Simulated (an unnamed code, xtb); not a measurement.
## Ligand exchange: C3H4 + SiH3(SH) → C3H4S + SiH4

Species: C3H4 (propyne) `C#CC`, singlet; SiH3(SH), singlet; C3H4S (2-propyne-1-thiol) `C#CCS`, singlet; SiH4 (silane) `[SiH4]`, singlet. The partners trade H for SH: C–H and Si–SH bonds give way to C–SH and Si–H.

Shapes, held fixed at every level: PBE0-D4/def2-TZVP. Flexible molecules stand in one conformer, not always the lowest. Programs: unnamed code, xtb 6.7.1. The zero-point and thermal change to 298 K, harmonic and unscaled (PBE0-D4/def2-TZVP), is -6.6 kJ/mol.

| level | kind | ΔH(298 K) (kJ/mol) | less CCSD(T)/CBS estimate |
| --- | --- | --- | --- |
| GFN2-xTB | semi-empirical | +93.3 | -18.7 |
| PBE-D4/def2-TZVPP | GGA | +110.9 | -1.1 |
| B3LYP-D4/def2-TZVPP | global hybrid | +109.4 | -2.6 |
| BHLYP-D4/def2-TZVPP | global hybrid | +113.3 | +1.3 |
| PBE0-D4/def2-TZVPP | global hybrid | +114.3 | +2.3 |
| B2PLYP/def2-TZVPP | double hybrid | +111.4 | -0.6 |
| CCSD/def2-SVP | coupled cluster or CI | +104.2 | -7.8 |
| CCSD/def2-TZVPP | coupled cluster or CI | +110.0 | -2.0 |
| CCSD(T)/CBS estimate | coupled cluster or CI | +112.0 | 0.0 |

The highest level, CCSD(T)/CBS estimate, gives ΔH(298 K) = +112.0 kJ/mol; the levels span +93.3 to +114.3. The column of differences is taken from that level and isn't an error. No measured value is set beside it here. The CBS estimate extrapolates MP2 from def2-TZVPP and def2-QZVPP and adds CCSD(T) − MP2 in the triple-zeta set, cores frozen.

Hardware: 1 to 4 threads of various AMD EPYC, Arm Neoverse and Intel Xeon processors (where recorded), plus one NVIDIA H100 GPU for one of the runs. Some hosts and some GPUs were shared with other jobs. The unnamed code was a development build.
